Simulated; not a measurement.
Job for the program: R-wB97M-V/def2-TZVPPD on H2O (SMILES O) with ghost functions, monomers drawn apart or pushed together. Files ending in .json are basis or fitting sets from the Basis Set Exchange.

Input:
```yaml
crystal:
  periodic: [false, false, false]
  atoms:
    - {symbol: O, position_ang: [0.04133241, 0.02045107, -0.11459284]}
    - {symbol: H, position_ang: [0.06208487, -0.06993120, 0.84396392]}
    - {symbol: H, position_ang: [-0.24688382, 0.92409894, -0.27728198]}
basis:
  gaussian:
    orbitals: def2-TZVPPD.json
    ghost_atoms:
      - {symbol: N, position_ang: [-0.04971824, -0.07112944, 5.05465598]}
      - {symbol: N, position_ang: [-0.06976997, -0.14419114, 6.14234961]}
hamiltonian:
  xc: {name: wB97M-V}
scf: {lower_state_search: off}
```

The log:

```
WARN dft: RAYON_NUM_THREADS=1 ignored (pool sized by the plan → 1); use --threads N
Functional definition: wB97M-V
these checks for a lower state are left out or cut short: stability, starts, cluster_reference, orbital_swaps, neighbouring_geometries, increment
integrals: 0.05 GiB planned
656 factors; their error is unknown
integrals: 0.08 GiB planned
176 factors; integrals over basis functions are off by at most 8.8e-5 eV
mean field: 0.43 GiB planned
mean field evaluation 1: about -2076.7728 eV, gradient 4.4e1 eV
mean field evaluation 2: about -2076.0205 eV, gradient 5.1e1 eV
mean field evaluation 4: about -2079.9374 eV, gradient 2.8e-1 eV
mean field evaluation 8: about -2079.9395 eV, gradient 2.1e-2 eV
mean field -2079.93946850 eV, -76.4363656338 hartree, gradient 3.8e-6 eV, S^2 0.000000; 0 other end points of the search recorded, 0 dependent functions left out
reference -2079.93951507 eV, -76.4363673452 hartree; 5, 5 occupied and 143, 143 virtual orbitals, 656 factors
Total energy: -2079.93951507 eV, -76.4363673452 hartree
Checks for a lower state left out: stability, starts, cluster_reference, orbital_swaps, neighbouring_geometries, increment
```

The run converged.

Cost: about 1.5 core-seconds (a rough figure).
